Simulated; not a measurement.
in.yaml

```yaml
crystal:
  periodic: [false, false, false]
  atoms:
    - {symbol: Si, position_ang: [-0.015433, -0.009008, 2.110240]}
    - {symbol: Al, position_ang: [-0.016266, -0.025151, -0.234380]}
    - {symbol: H, position_ang: [0.031698, 0.034159, -1.875860]}
basis:
  gaussian: {orbitals: def2-mTZVP, fitting: {mean_field: def2-universal-jkfit}}
magnetization: {spin_polarized: true, initial_magnetization: 3}
hamiltonian: {xc: hf}
output: {forces: true, orbitals: {seedname: orbitals}}
```

```sh
$ dft run in.yaml --threads 1 --pin off --events-out ev --progress --plain --max-ram 2393MiB
```

**Question.** One thing in this input was set wrong on purpose, beside settings that are merely unusual. What is the gravest fault, and what does the program do?

**Answer.** Multiplicity of wrong parity. How the run ends: refused.
```
Error: a molecule whose nuclei and cores have a total charge of 28 cannot have a net charge of 0 together with 3 unpaired electrons
```

The calculation behind this (3 atoms in its input) lasted 0.03 s of wall time on one thread of Arm Neoverse V1. The host was shared, so the time is rough. The program was a development build.
